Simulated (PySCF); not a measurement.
1,3,5-trioxane, C₃H₆O₃.
Numbering: `[CH2:1]1[O:2][CH2:3][O:4][CH2:5][O:6]1` (hydrogens: H7, H8 on C1; H9, H10 on C3; H11, H12 on C5)

Structure used (PBE0-D3(BJ)/def2-SVP), in Å, numbered top down from 1:
```xyz
12
C3H6O3 angstrom
C      1.263    0.008    0.384
O      0.402    0.897    1.025
C     -0.783    1.019    0.302
O     -1.399   -0.217    0.115
C     -0.522   -1.098   -0.515
O      0.666   -1.238    0.200
H      2.146   -0.129    1.021
H      1.567    0.427   -0.604
H     -0.570    1.484   -0.690
H     -1.467    1.656    0.875
H     -0.297   -0.729   -1.544
H     -1.005   -2.081   -0.567
```

Method: core-valence-separated Tamm–Dancoff BHandHLYP/aug-pcX-1 (pcseg-1 on H) in PySCF, non-relativistic, gas phase, PBE0-D3(BJ)/def2-SVP geometry. The energies are unshifted.

The lowest roots of each edge with f over 0.003 (five at most, numbered afresh; weaker and dark ones are left out), with transition dipoles (au) in the frame of the coordinates:

```
root  edge  E (eV)       f       μx       μy       μz
   1     C  288.36  0.0314   0.0097   0.0599   0.0277
   2     C  288.36  0.0314  -0.0642   0.0151  -0.0101
   3     C  288.37  0.0394  -0.0170  -0.0283   0.0670
   4     C  288.83  0.0238  -0.0117  -0.0526  -0.0213
   5     C  288.83  0.0240   0.0563  -0.0144   0.0050
   6     O  534.42  0.0102  -0.0102   0.0253   0.0060
   7     O  534.42  0.0101   0.0245   0.0072   0.0112
   8     O  534.42  0.0202   0.0104   0.0140  -0.0352
   9     O  534.95  0.0157   0.0334   0.0013   0.0089
  10     O  534.95  0.0151  -0.0045   0.0314   0.0120
```

Problem. Molecules are fixed in this frame and the field points along x. What effective strengths 3 f cos²θ do the roots have (θ between field and μ)?

Solution. root 1 (C1/C3/C5): 0.002, root 2 (C1/C3/C5): 0.087, root 3 (C1/C3/C5): 0.006, root 4 (C1/C3/C5): 0.003, root 5 (C1/C3/C5): 0.067, root 6 (O2/O4/O6): 0.004, root 7 (O2/O4/O6): 0.023, root 8 (O2/O4/O6): 0.004, root 9 (O2/O4/O6): 0.044, root 10 (O2/O4/O6): 0.001. Root 2 is the strongest. Averaged over all orientations cos²θ is 1/3, which gives f back. For degenerate partners only the sum has meaning, as the program may mix them freely.

One conformer stands for the species.

Run time: the PySCF run behind this (12 atoms in its input) took 28 s of wall time on one thread (processor not recorded).
